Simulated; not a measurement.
Two isomers of C5H8O: A = `C#CC(C)OC`, B = `C=C=C(C)OC`.

Computed with an electronic-structure code on PBE0-D4/def2-TZVP structures; ΔE is electronic, products minus reactants. CCSD(T)/CBS adds triple-zeta CCSD(T) − MP2 to the extrapolated MP2 energy (def2 sets, frozen cores). DFT in def2-TZVPP. B3LYP here is the variant with VWN-RPA as its local correlation; programs differ in this. One conformer a species, not always the lowest.

Task: Which is lower in electronic energy at CCSD(T)/CBS, and by how much? (Estimate.)

Result: the program gave: A, by 1.0 kcal/mol.

Task: Give E(B) − E(A) in kcal/mol with MP2/def2-TZVPP, PBE0-D4, B3LYP, B2PLYP, ωB97M-V, PBE-D4, CCSD/def2-TZVPP. (Best estimate.)

Result: the program gave: MP2/def2-TZVPP 3.8, PBE0-D4 -4.0, B3LYP -4.0, B2PLYP -0.6, ωB97M-V -1.1, PBE-D4 -5.9, CCSD/def2-TZVPP 1.2. The order is the other way round with PBE0-D4, B3LYP, B2PLYP, ωB97M-V, PBE-D4.

Largest T1 diagnostic: 0.012.

From PBE to PBE0 (25 % exact exchange), in def2-TZVPP and without D4, E(B) − E(A) moves by +1.9 kcal/mol.

Wall times of runs on species here (14 atoms): PBE-D4/def2-TZVPP single point (2 runs), 2.6 to 3.3 s each; CCSD(T)/def2-TZVPP single point (2 runs), 9.2 to 19 min each. They ran on 4 threads of Arm Neoverse V1 or Intel Xeon Platinum 8488C. The hosts were shared with other jobs. The program was a development build.
